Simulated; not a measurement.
**How the surface energy of the (001) face (lowest termination tried) of anatase TiO2 (metastable phase) moves with the method**

No measured value is used here.

Problem. Put these levels in order of the surface energy of the (001) face (lowest termination tried) that they give for anatase TiO2 (metastable phase), smallest first: PBE, PBEsol, r²SCAN.

Solution. PBE (1.04 J/m²), PBEsol (1.19 J/m²), r²SCAN (1.29 J/m²)

Computed faces are unreconstructed and were relaxed with their mirror symmetry kept, so the two Ti–O bonds of each surface oxygen bridge stay equal. Without that constraint the bonds become unequal and the surface energy falls. Each level is taken at its own relaxed cell. The program's density-functional and Hartree–Fock values are scalar-relativistic unless marked +SOC, with PAW data made under PBE.
